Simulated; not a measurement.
`C=NC=N` → `NC#CN`  (isomerisation)

Isolated molecules relaxed with PBE0-D4/def2-TZVP; ΔE leaves out vibrations. CBS: MP2 limit from def2 TZ/QZ plus the TZ coupled-cluster correction, frozen cores. Functionals use def2-TZVPP. Each species was taken in one conformer, which may not be the lowest.

| level | ΔE (kcal/mol) |
| --- | --- |
| B97M-V | 22.2 |
| PBE0-D4 | 17.3 |
| ωB97M-V | 19.1 |
| PBE | 18.2 |
| BLYP | 20.7 |
| r2SCANh | 18.8 |
| HF/def2-SVP | 20.7 |
| HF/def2-TZVPP | 21.8 |

Problem. What does CCSD(T)/CBS give? (An estimate is asked.)

Solution. Computed: +21.0 kcal/mol. The listed levels differ from it by 1.2, -3.7, -1.9, -2.8, -0.3, -2.2, -0.3, 0.8 kcal/mol.

Largest T1 diagnostic among the species: 0.014.

At CCSD(T), def2-SVP lies +5.8 kcal/mol from the extrapolated value and def2-TZVPP +2.4 kcal/mol. From PBE to PBE0 (25 % exact exchange), in def2-TZVPP and without D4, ΔE moves by −1.2 kcal/mol.

CCSD(T)/CBS has its own doubt, a few kJ/mol and more with outer-core shells, so smaller differences from it don't rank the levels.

Wall times of runs on species here (8 atoms): CCSD(T)/def2-SVP single point (2 runs), 1.8 to 2.7 s each; PBE0-D4/def2-TZVP vibrational analysis (2 runs), 62 to 77 s each. They ran on 2 threads of Arm Neoverse V2 (where recorded). Some hosts were shared with other jobs. The program was a development build.
